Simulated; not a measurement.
Compare A (`CSC=O`) with its isomer B (`O=S1CC1`).

Computed with an electronic-structure code on PBE0-D4/def2-TZVP structures; ΔE is electronic, products minus reactants. CCSD(T)/CBS is the MP2 limit (def2-TZVPP, def2-QZVPP) plus CCSD(T) − MP2 in def2-TZVPP, frozen cores. This one scheme is used for every species. DFT in def2-TZVPP. One conformer a species, not always the lowest.

A:

```xyz
8

C    -0.4229   -0.4880   -1.0008
S    -1.0097    0.4717    0.3979
C     0.4908    0.6385    1.2845
O     1.5529    0.1923    0.9509
H     0.3445    0.0658   -1.5393
H    -1.2816   -0.6621   -1.6477
H    -0.0142   -1.4374   -0.6587
H     0.3401    1.2192    2.2132
```

B:

Z-matrix (Å, degrees):
```
C
S 1 1.814
C 1 1.488 2 65.8
H 1 1.084 2 116.3 3 -112.2
H 1 1.084 2 111.8 3 111.8
O 2 1.475 1 111.2 3 -100.0
H 3 1.084 1 117.8 2 102.9
H 3 1.084 1 119.4 2 -107.7
```

Problem. Which is lower in electronic energy at CCSD(T)/CBS, and by how much? (Estimate.)

Solution. Computed: A, by 131.2 kJ/mol.

Problem. Give E(B) − E(A) in kJ/mol with BLYP-D4, CCSD/def2-TZVPP, CCSD(T)/def2-SVP, LDA (SPW92), HF/def2-TZVPP, CCSD(T)/def2-TZVPP, PBE-D4. (An estimate is asked.)

Solution. The program gave: BLYP-D4 146.2, CCSD/def2-TZVPP 147.0, CCSD(T)/def2-SVP 226.6, LDA (SPW92) 109.3, HF/def2-TZVPP 175.2, CCSD(T)/def2-TZVPP 143.3, PBE-D4 124.9. None reverses the order clearly.

Problem. Does the order hold for the free energy at 298.15 K (harmonic terms from PBE0-D4)? (An estimate is asked.)

Solution. Computed: Yes: G(B) − G(A) = +137.7 kJ/mol, for one conformer each.

Largest T1 diagnostic: 0.017.

In def2-TZVPP, CCSD(T) changes the Hartree–Fock value by −31.9 kJ/mol (the triples alone add −3.7 kJ/mol) and MP2 changes it by −44.2 kJ/mol. Leaving LDA and LC-ωPBE aside and taking each functional with its dispersion term where it has one, the values, not all of them listed here, spread over 24.3 kJ/mol, from PBE-D4 to BHLYP-D4. LDA lies −15.9 kJ/mol from PBE without D4.

Wall-clock times of runs on species here (8 atoms): BLYP-D4/def2-TZVPP single point (2 runs), 1.9 to 2.1 s each on 2 threads; PBE-D4/def2-TZVPP single point (2 runs), 2.3 to 2.6 s each on 2 threads; BHLYP-D4/def2-TZVPP single point (2 runs), 2.6 to 2.8 s each on 2 threads; CCSD(T)/def2-QZVPP single point, 11 s on one NVIDIA H100 GPU, with 2 threads; PBE0-D4/def2-TZVP relaxation (2 runs), 21 to 33 s each on 2 threads; PBE0-D4/def2-TZVP vibrational analysis (2 runs), 83 to 93 s each on 2 threads. They ran on AMD EPYC 7R13 or Arm Neoverse V1. The hosts and some GPUs were shared, and the program was a development build.
